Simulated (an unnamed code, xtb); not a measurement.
Stretching the Si1–H2 bond in SiH2 (SMILES [SiH2]) (multiplicity 1 held, fragments rigid). Energies count from the point at 1.523 Å.
Geometry at that point (charge 0, multiplicity 1):
```xyz
3

Si     0.01418    -0.00086     0.13210
H     -0.11228    -1.08498    -0.93044
H     -0.08619     1.09708    -0.91896
```

R- and RO- levels are restricted; in cc, def2 and unpolarised 6-31G sets they are followed outwards from rest. U- levels take the lowest unrestricted solution at each point, which mixes spins at long bonds. Active spaces are followed from a long bond inwards. Levels need not reach the same state.

Cores are frozen in the correlated methods.

The values were computed with the unnamed code (Gaussian basis) for Hartree–Fock, density functionals and correlated methods; xtb for the GFN methods. Each number belongs to the level named beside it. The GFN methods have no spin term and hold the electronic entropy of 300 K.

```tsv
level	energy at R = 4.874 Å (kJ/mol)
GFN2-xTB	340.5
R-HF/cc-pV(T+d)Z	617.8
U-HF/cc-pV(T+d)Z	252.7
U-PBE/cc-pV(T+d)Z	318.8
R-r2SCAN/cc-pV(T+d)Z	457.6
U-MP2/cc-pV(T+d)Z	[?]
R-CCSD(T)/cc-pV(T+d)Z	264.1
FIC-NEVPT4(SD) on CASSCF(2,2)/cc-pV(T+d)Z	320.1
FIC-MRCISD+Q on CASSCF(2,2)/cc-pV(T+d)Z	[?]
```

At this length R-CCSD(T) falls well below the multireference NEVPT4(SD) value: this is a failure of coupled cluster on a closed-shell reference as the bond breaks, not the bond's true energy.

Question: Fill in the missing entries.

Answer: 
- U-MP2/cc-pV(T+d)Z, energy at R = 4.874 Å (kJ/mol): 301.3
- FIC-MRCISD+Q on CASSCF(2,2)/cc-pV(T+d)Z, energy at R = 4.874 Å (kJ/mol): 327.3

Doubts at one or more of the structures used: a restricted determinant that unrestricted orbitals would lower (R-HF/cc-pV(T+d)Z, R-r2SCAN/cc-pV(T+d)Z, R-CCSD(T)/cc-pV(T+d)Z); a spin-contaminated determinant (U-HF/cc-pV(T+d)Z, U-PBE/cc-pV(T+d)Z, U-MP2/cc-pV(T+d)Z); other coupled-cluster roots lie near (R-CCSD(T)/cc-pV(T+d)Z); T1 above 0.05 (R-CCSD(T)/cc-pV(T+d)Z).

The unnamed code is a quantum-chemistry and plane-wave program.
